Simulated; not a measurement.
Which is lower?

Two relaxed structures of C3H5N, singlet (PBE0-D4/def2-TZVP; forces vanish, vibrations not checked).

A:

```json
{"atom": "C1", "x (Å)": "-0.1942", "y (Å)": "1.3848", "z (Å)": "-0.5701"}
{"atom": "C2", "x (Å)": "0.0400", "y (Å)": "0.3877", "z (Å)": "0.2780"}
{"atom": "C3", "x (Å)": "0.0222", "y (Å)": "-1.0129", "z (Å)": "-0.1324"}
{"atom": "N4", "x (Å)": "0.2335", "y (Å)": "-2.0272", "z (Å)": "0.5991"}
{"atom": "H5", "x (Å)": "-0.4113", "y (Å)": "1.1888", "z (Å)": "-1.6155"}
{"atom": "H6", "x (Å)": "-0.1772", "y (Å)": "2.4212", "z (Å)": "-0.2556"}
{"atom": "H7", "x (Å)": "0.2572", "y (Å)": "0.5901", "z (Å)": "1.3248"}
{"atom": "H8", "x (Å)": "-0.1992", "y (Å)": "-1.1916", "z (Å)": "-1.1895"}
{"atom": "H9", "x (Å)": "0.4291", "y (Å)": "-1.7409", "z (Å)": "1.5611"}
```

B:

```xyz
9
angstrom
C -0.1962 1.3726 -0.5825
C 0.0364 0.3725 0.2538
C 0.2352 -2.0480 0.6043
N 0.0222 -0.9838 -0.1268
H -0.4159 1.2024 -1.6311
H -0.1726 2.3961 -0.2357
H 0.2581 0.5162 1.3057
H -0.1844 -1.1306 -1.1103
H 0.4395 -1.6746 1.6298
```

Basis: def2-TZVPP; cores frozen in the correlated methods. B3LYP uses VWN-RPA correlation.

Which structure is lower at CCSD(T), and by how much? (Judge from chemistry; the value comes from the calculation.)

The calculation gives: A, by 182.8 kJ/mol (electronic energy, against the other). By their contacts, A is C₃H₅N (C=CC=N) and B is C₃H₅N ([CH][NH][CH][CH2]).

All methods give the same order:

| method | E(B) − E(A) (kJ/mol) |
| --- | --- |
| PBE-D4 | 182.1 |
| r2SCAN-D4 | 183.9 |
| PBE0-D4 | 180.1 |
| B3LYP-D4 | 178.7 |
| wB97M-V | 173.3 |
| HF | 163.5 |
| MP2 | 194.3 |
| CCSD | 179.9 |
| CCSD(T) | 182.8 |

The T1 diagnostic stays at or below 0.016. The restricted Hartree–Fock reference is unstable towards an unrestricted one at one or more of these structures.

Labels in which every atom is bracketed show which atoms are joined, not bond orders.

For scale, one of the runs: CCSD(T)/def2-TZVPP, 194 basis functions, launched by `dft run in.yaml --threads 2 --pin off --events-out ev --progress --plain --max-ram 4352MiB`. Time: 87 s of wall clock on 2 CPU threads of an Intel Xeon Platinum 8259CL; the host was shared. Peak host memory: 2.4 GiB.
